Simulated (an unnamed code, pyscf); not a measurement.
H₂B–NH₂ + HF -> H₂B–NH₂ + HF, a four-centre exchange on the singlet surface: H–N, F–H broken, H–N, F–H formed. Single points on ωB97X-D3(BJ)/def2-SVP structures (PySCF, gas phase). Wave-function energies: unnamed code, frozen core, RHF or UHF references. In kJ/mol, from the separated reactants.

Cost: rough CPU time of the saddle's run relative to CCSD(T)/cc-pV(D+d)Z, from one job on a shared machine, with the HF step and its search for lower states.

```tsv
level	barrier	reaction energy	cost
ωB97X-D3(BJ)/def2-TZVP	178.64	0.00	–
M06-2X/def2-TZVP	178.99	0.00	–
CCSD(T)/cc-pV(D+d)Z	190.96	0.00	1
CCSDT(Q)/cc-pV(D+d)Z	190.09	0.00	200
CCSD(T)/cc-pV(T+d)Z	192.96	0.00	11
CCSD(T)/cc-pV(Q+d)Z	192.42	0.00	–
```

In cc-pV(D+d)Z, going from CCSD(T) to CCSDT(Q) shifts the barrier by -0.87 and the reaction energy by 0.00 kJ/mol. With HF in the quadruple-zeta basis and the correlation energy extrapolated as X⁻³ from X = 3, 4, CCSD(T) gives 190.26 and 0.00; adding the double-zeta shift gives ΔE‡ = 189.39 and ΔE = 0.00 kJ/mol, without core correlation, relativity or geometry relaxation at these levels. On the reactant side the descent ends in a complex, 19.62 kJ/mol under the separated species and 198.26 kJ/mol under the saddle at ωB97X-D3(BJ)/def2-TZVP. On the product side the descent ends in a complex, 19.62 kJ/mol under the separated species and 198.26 kJ/mol under the saddle at ωB97X-D3(BJ)/def2-TZVP. The same reactants have a lower exit, to H₂B–F + NH₃ (barrier +38.29 kJ/mol at ωB97M-D3(BJ), against +177.90 kJ/mol here). This is the saddle that the search found; another between the same sides may lie lower.
